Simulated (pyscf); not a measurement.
## Routes from F–Si:–F (SMILES F[Si]F) [singlet] + F–SiH(F)–F (SMILES F[SiH](F)F)

Candidate steps break at most two bonds and form at most two. Each was searched with GFN2-xTB (tblite) first. Optimised with ωB97X-D3(BJ)/def2-SVP in PySCF. Energies: ωB97M-D3(BJ)/def2-TZVP, eV, from the separated reactants, singlet surface; ΔG‡ with ideal gas, 1 atm, RRHO with modes under 100 cm⁻¹ raised to 100, one conformer, R ln 2 for chiral ones without a mode under 150 cm⁻¹.

```csv
products,type,ΔE‡,ΔE,ΔG‡ 298 K,ΔG‡ 900 K,ν‡ (cm⁻¹)
F–SiH(F)–Si(F)(F)–F,insertion,0.93,-0.92,1.45,2.41,230i
F–Si(F)(F)–F + F–SiH: [singlet],four-centre exchange,1.03,+0.78,1.60,2.68,98i
```

Row 2: On the product side the descent ends in an adduct with a F–Si, H–Si contact, 0.02 eV over the separated species and 0.12 eV under the saddle at ωB97X-D3(BJ)/def2-TZVP. 

Plain bond fissions and candidates not yet searched are not listed, and one of them may be faster. Each barrier is that of the saddle found; lower ones may exist.
